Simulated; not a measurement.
A nudged elastic band was laid between two geometries of BF2H + H (5 atoms, charge 0, multiplicity 2).

Level of theory: UKS PBE0-D4/def2-SVP.

```yaml
movable_images: 7
climbing_image: yes
spring: 5.0 eV/Å²
optimiser: quadratic models (default)
start_path: through a guess of the saddle point
force_threshold: 0.05 eV/Å
iteration_limit: 60
end_points: relaxed
```

First end point:

```xyz
5
Properties=species:S:1:pos:R:3
B 0.000 -0.018 -0.310
H 0.000 -0.091 0.890
F 1.125 0.023 -0.986
F -1.125 0.023 -0.986
H 0.000 0.064 3.911
```

Last end point:

```xyz
5
Properties=species:S:1:pos:R:3
B 0.000 0.004 -0.582
H 0.000 -0.007 2.395
F 1.137 0.007 -1.225
F -1.137 0.007 -1.225
H 0.000 -0.010 3.157
```

Problem. What changes between the two ends?

Solution. Bonds broken: B1–H2. Bonds formed: H2–H5. BF2H + H becomes BF2 + H2.

Problem. Give the energies along the band, and the barrier.

Solution. The run converged. The highest image is number 4 of 0 to 8, 0.49 eV above the first end and 0.17 eV above the last; the last end lies 0.32 eV above the first. Beside the main top the profile has a ripple of under 15 meV (maxima at images 4, 7), which may be a very shallow well or noise. A vibrational analysis at the climbing image gives one clearly imaginary mode, 656i cm⁻¹: a first-order saddle point.

```
image  path coordinate (Å)  energy (eV)  B1–H2 (Å)  H2–H5 (Å)
    0                 0.00         0.00       1.20       3.02
    1                 0.49         0.01       1.20       2.51
    2                 0.98         0.03       1.20       2.14
    3                 1.48         0.15       1.22       1.56
    4                 1.97         0.49       1.52       0.90
    5                 2.63         0.35       2.33       0.76
    6                 3.28         0.33       3.19       0.76
    7                 3.94         0.33       3.01       0.76
    8                 4.60         0.32       2.98       0.76
```

Problem. What is the geometry of the highest image?

Solution. 
```xyz
5
Properties=species:S:1:pos:R:3:forces:R:3
B 0.000 -0.174 -0.030 0.00 0.00 0.00
H 0.000 -0.183 1.494 0.00 0.00 0.00
F 1.134 0.092 -0.630 0.00 0.00 0.00
F -1.134 0.092 -0.630 0.00 0.00 0.00
H 0.000 0.172 2.316 0.00 0.00 0.00
```

The band took 24 iterations and roughly 7 core-minutes.

Time of the run: 7.3 min on 1 thread of Arm Neoverse N1, on a shared host, peak memory 0.12 GiB.
